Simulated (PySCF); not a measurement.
Gas-phase reaction: 2 trisilylamine + 2 (CH3)3SiH ⇌ 2 CH2NH + C4H8 (1-butene) + 4 Si2H6

Energies from PySCF, thermal terms from the rigid-rotor harmonic-oscillator model, ideal gas at 1 bar. † marks an energy on the PBE0/def2-TZVP geometry and frequencies; other levels use their own. MP2 and CCSD(T) freeze the core. All species are closed-shell singlets. CH2NH: computed as isolated molecules; such fragments, hydroxides, amides, oligomers or adducts are transient or little studied in the gas. MP2 isn't extrapolated to the basis-set limit. CCSD(T) isn't extrapolated to the basis-set limit.

```
level              ΔH°(298 K), kJ
-----------------  --------------
BLYP/def2-TZVP†                 …
CCSD(T)/def2-SVP†               …
MP2/def2-SVP†                 897
PBE/def2-SVP                  760
PBE0/def2-TZVP                  …
LDA/def2-TZVP†                961
```

Fill in the missing entries.


- BLYP/def2-TZVP†, ΔH°(298 K), kJ: 760
- CCSD(T)/def2-SVP†, ΔH°(298 K), kJ: 805
- PBE0/def2-TZVP, ΔH°(298 K), kJ: 884
